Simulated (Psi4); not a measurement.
**CCSD/6-311G(d,p) (sweep point 6) run of P2H2 (phosphanylidenephosphane)**

What is the energy change on altering one bond length of P2H2 (phosphanylidenephosphane) at CCSD/6-311G** (sweep point 6)? 

The results are computed with Psi4 1.11.

## Step 1: The structure to begin with

P2H2 has 4 atoms, charge 0, and is taken as a singlet. SMILES: `[H]/P=P/[H]`. Geometry: relaxed at GFN2-xTB.

Bond lengths: P1–P2 2.016 Å, P1–H3 1.403 Å, P2–H4 1.403 Å. Angles: P1–P2–H4 94.8°, P2–P1–H3 94.8°.

## Step 2: The energy at CCSD/6-311G(d,p) (sweep point 6)

File calc.in:

```
memory 1.6 GB

molecule {
  0 1
  P     -0.024370    -1.003630     0.088350
  P      0.024420     1.003540    -0.088260
  H      1.037260    -1.067570     1.003320
  H     -1.037310     1.067660    -1.003410
  units angstrom
  symmetry c1
}

set globals {
  puream          true
  scf_type        pk
  num_frozen_docc 10
}

energy("ccsd/6-311G**")
```

Run with:

```
$ psi4 -i calc.in -o calc.out -n 1
```

calc.out (excerpt; [...] marks lines left out):

```text
[...]
  Running in c1 symmetry.
[...]
  Nuclear repulsion =   76.759456495580409
[...]
  Multiplicity = 1
[...]
  Nalpha       = 16
  Nbeta        = 16
[...]
    Number of basis functions: 64
[...]
   @RHF iter   1:  -682.58419295970737   -4.53176e-01   4.44676e-03 ADIIS/DIIS
[...]
   @RHF iter  11:  -682.61171382739133   -6.82121e-13   1.19229e-09 DIIS
[...]
    Orbital Energies [Eh]
    ---------------------
    Doubly Occupied:
       1A    -79.968284     2A    -79.968270     3A     -7.512176
       4A     -7.511821     5A     -5.405379     6A     -5.404521
       7A     -5.404299     8A     -5.404153     9A     -5.403962
      10A     -5.403688    11A     -0.924449    12A     -0.729358
      13A     -0.496205    14A     -0.496180    15A     -0.369277
      16A     -0.356986
[...]
  @RHF Final Energy:  -682.61171382739133
   => Energetics <=
    Nuclear Repulsion Energy =             76.7594564955804088
    One-Electron Energy =               -1097.2243275781652301
    Two-Electron Energy =                 337.8531572551934801
    Total Energy =                       -682.6117138273914406
[...]
 Multipole Moments:
 ------------------------------------------------------------------------------------
     Multipole            Electronic (a.u.)      Nuclear  (a.u.)        Total (a.u.)
 ------------------------------------------------------------------------------------
 L = 1.  Multiply by 2.5417464519 to convert [e a0] to [Debye]
 Dipole X            :          0.0001419           -0.0000937            0.0000482
 Dipole Y            :         -0.0002064            0.0001686           -0.0000377
 Dipole Z            :          0.0002163           -0.0001686            0.0000476
 Magnitude           :                                                    0.0000776
[...]
      * MP2 total energy                      = -682.846678056516339
[...]
      * CCSD total energy                     = -682.879472222070262
[...]
```

It took 2.5 s on 1 thread of Intel Xeon 6975P-C (Granite Rapids), shared host; peak memory 0.3 GiB.

## Step 3: The distorted shape, same level

File h2p2.dat:

```
memory 1600 MB

molecule {
  0 1
  P     -0.873643    -0.952480    -0.643599
  P     -0.824853     1.054690    -0.820209
  H      1.037260    -1.067570     1.003320
  H     -1.886583     1.118810    -1.735359
  symmetry c1
}

set {
  puream          true
  scf_type        pk
  num_frozen_docc 10
}

energy("ccsd/6-311G**")
```

Run with:

```
$ psi4 h2p2.dat h2p2.out -n 1
```

h2p2.out (excerpt; [...] marks lines left out):

```text
[...]
  Running in c1 symmetry.
[...]
  Nuclear repulsion =   73.463398368637996
[...]
  Multiplicity = 1
[...]
  Nalpha       = 16
  Nbeta        = 16
[...]
    Number of basis functions: 64
[...]
   @RHF iter   1:  -682.43779338104707   -6.28827e-01   4.43414e-03 ADIIS/DIIS
[...]
   @RHF iter  13:  -682.47570191142029   -5.91172e-12   4.32856e-09 DIIS
[...]
    Orbital Energies [Eh]
    ---------------------
    Doubly Occupied:
       1A    -80.027330     2A    -79.991918     3A     -7.564987
       4A     -7.535330     5A     -5.456376     6A     -5.455642
       7A     -5.455624     8A     -5.427893     9A     -5.427329
      10A     -5.427133    11A     -0.932818    12A     -0.700487
      13A     -0.514324    14A     -0.425190    15A     -0.377771
      16A     -0.333882
[...]
  @RHF Final Energy:  -682.47570191142029
   => Energetics <=
    Nuclear Repulsion Energy =             73.4633983686379963
    One-Electron Energy =               -1089.7701363509854673
    Two-Electron Energy =                 333.8310360709272118
    Total Energy =                       -682.4757019114202876
[...]
 Multipole Moments:
 ------------------------------------------------------------------------------------
     Multipole            Electronic (a.u.)      Nuclear  (a.u.)        Total (a.u.)
 ------------------------------------------------------------------------------------
 L = 1.  Multiply by 2.5417464519 to convert [e a0] to [Debye]
 Dipole X            :         -1.5122819            0.7956082           -0.7166737
 Dipole Y            :          0.4107007           -0.0477549            0.3629458
 Dipole Z            :         -1.3380757            0.6856099           -0.6524658
 Magnitude           :                                                    1.0349215
[...]
      * MP2 total energy                      = -682.727340334840619
[...]
      * CCSD total energy                     = -682.774555511777521
[...]
```

Run time: 2.7 s. Hardware: 1 thread of Intel Xeon 6975P-C (Granite Rapids), shared host; peak memory 0.3 GiB.

## Step 4: Outcome

At CCSD/6-311G** (sweep point 6), 10 core orbitals frozen:

| quantity | value |
| --- | --- |
| first shape: total energy | -682.87947 Eh |
| first shape: HOMO energy (Hartree–Fock orbitals) | -9.71 eV |
| first shape: LUMO energy (Hartree–Fock orbitals) | 0.00 eV |
| first shape: HOMO–LUMO gap (Hartree–Fock orbitals) | 9.71 eV |
| first shape: correlation energy (10 core orbitals frozen) | -267.8 mEh |
| first shape: T1 diagnostic | 0.015 |
| distorted shape: total energy | -682.77456 Eh |
| distorted shape: HOMO energy (Hartree–Fock orbitals) | -9.09 eV |
| distorted shape: LUMO energy (Hartree–Fock orbitals) | -0.44 eV |
| distorted shape: HOMO–LUMO gap (Hartree–Fock orbitals) | 8.64 eV |
| distorted shape: correlation energy (10 core orbitals frozen) | -298.9 mEh |
| distorted shape: T1 diagnostic | 0.031 |
| energy change with the P1–H3 bond stretched from 1.403 to 2.525 Å | 2.855 eV |

In words: One bond (distorted shape) is far stretched, which a spin-restricted single reference describes badly; a broken-symmetry solution may lie lower. With the P1–H3 bond stretched from 1.403 to 2.525 Å the energy rises by 2.85 eV (275 kJ/mol). The first shape isn't relaxed at this level, so the change isn't measured from a minimum. A restricted reference can't describe the breaking bond well at this length. The T1 diagnostic (distorted shape) of 0.031 is above the customary mark for such species, so a single reference may not serve.
